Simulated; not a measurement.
How the width of the whole s-p valence band of rock-salt LiF moves with the method

No measured width is used here.

```csv
level (code),value (eV),cell (Å³/atom)
LDA,19.59,8.16
PBE,19.97,8.16
PBEsol-D3(BJ),…,7.72
rVV10,19.94,8.19
r²SCAN-D4,21.20,7.88
PBE0,…,8.16
Hartree–Fock,26.22,8.16
```

Question: Complete the blanks.

Answer: 
- PBEsol-D3(BJ), value (eV): 20.02
- PBE0, value (eV): 21.58

Widths run from the bottom of the F 2s band to the top of the F 2p band, including the gap between the two, and are read from band energies on the run's k points.  Values are at the measured cell; PBEsol-D3(BJ) at the level's own equilibrium cell; rVV10 at the level's own relaxed cell; r²SCAN-D4 at the level's own equilibrium cell. Cutoffs and k meshes differ between the levels. The program's density-functional and Hartree–Fock values are scalar-relativistic unless marked +SOC, with PAW data made under PBE.
